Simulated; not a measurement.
## What a trial cell of RbIn relaxes into

All numbers below come from DFT PBE, scalar-relativistic, plane waves, PAW.

The start puts RbIn on the caesium chloride structure type (Pm-3m, No. 221), with Rb in place of Cs, In in place of Cl, at a guessed volume.

The final relaxation ran on this input, with the default PAW datasets:

```yaml
crystal:
  lattice:
    - [4.4591543278, 0.0, 0.0]
    - [0.0, 4.4591543278, 0.0]
    - [0.0, 0.0, 4.4591543278]
  atoms:
    - { symbol: Rb, position: [0.0, 0.0, 0.0] }
    - { symbol: In, position: [0.5, 0.5, 0.5] }
basis:
  ecutwfc: 420
kpoints:
  mp_grid: { grid: [12, 12, 12] }
hamiltonian:
  xc: pbe
scf:
  occupations: { method: gaussian, width: 0.1 }
output:
  forces: true
  stress: true
  eigenvalues: true
relax:
  adjacent_minimum: "off"
  f_tol: 0.01
  max_steps: 80
  cell: { stress_tol: 0.05 }
```

Launched as:

```bash
dft run input.yaml --threads 1 --pin off --max-ram 2560MiB --backend cpu --events-out ev --progress --plain --runs-dir out
```

The run took 10 s on 1 thread of Intel(R) Xeon(R) Platinum 8488C (Sapphire Rapids) (shared host), peak memory 0.45 GiB.

The program printed at the end:

```
SCF converged after 5 iterations
Free energy (F): -8864.906466 eV
Harris-Foulkes:  -8864.906466 eV  (|F-HF|=0.00e0)
Internal energy: -8864.896090 eV  (E = F + TS)
E sigma→0 (E₀):  -8864.901278 eV
Entropy (-TS):   -0.010375 eV (-5.188 meV/atom)
Fermi energy:    4.965002 eV
--- Per-component energies (eV) ---
  E_band       = -172.900478
  E_kinetic    = 432.002835
  E_local      = -1971.837509  (includes V_loc(G=0)·N_el)
  E_nonlocal   = 538.990532
  E_hartree    = 698.691925
  E_xc         = -345.391665
  E_vxc        = -235.157117  (∫ρ·V_xc dr)
  E_paw        = -6769.078029  (= ΣΔE_a)
  E_vpaw       = -334.283101  (= ΣTr[D̂ρ^β])
  E_aug_tail   = 0.000025  (compensation charges beyond the density's cutoff)
  E_ewald      = -1448.274204
  E_smearing   = -0.010375  (= −TS)
  E_closure    = 0.000000  (closes the sum)
  Σ components = -8864.906466   (vs F -8864.906466, Δ=0.00e0)
--- Forces (eV/Å), atoms counted from 1 ---
  atom   1  Rb     0.00000000     0.00000000     0.00000000
  atom   2  In     0.00000000     0.00000000     0.00000000
  max |Σ_I F_I| component: 6.73e-28 eV/Å
--- Stress (GPa, compression-positive) ---
       -0.000271       0.000000       0.000000
        0.000000      -0.000271       0.000000
        0.000000       0.000000      -0.000271
  P = ⅓ Tr σ = -0.0003 GPa (-0.003 kbar)
--- Relaxed structure (1 steps of the walk, 1 accepted, 1 SCFs on fresh bases) ---
  F+E_penalty+E_count = -8864.90646575 eV   max|allowed force component| = 3.367e-28 eV/Å   (the final SCF, on the basis selected at the relaxed cell)
  cell:  # Å, volume = 88.6661 Å³
    - [4.459154, 0.0, 0.0]
    - [0.0, 4.459154, 0.0]
    - [0.0, 0.0, 4.459154]
  atoms:
    - { symbol: Rb, position: [0.0, 0.0, 0.0] }
    - { symbol: In, position: [0.500000, 0.500000, 0.500000] }
```

Absolute energies hang on the potentials; compare differences alone.

The result has space group Pm-3m (No. 221). Rb is coordinated by 8 In at 3.86 Å and 6 Rb at 4.46 Å; around In lie 8 Rb at 3.86 Å and 6 In at 4.46 Å.

Against the elements it lies at 0.15 eV/atom. The zero of energy is the elements' standard structures at the same level; no fitted shifts are applied.

For metals, differences of a few meV/atom aren't resolved.

A structure relaxed within its symmetry needn't be a true minimum.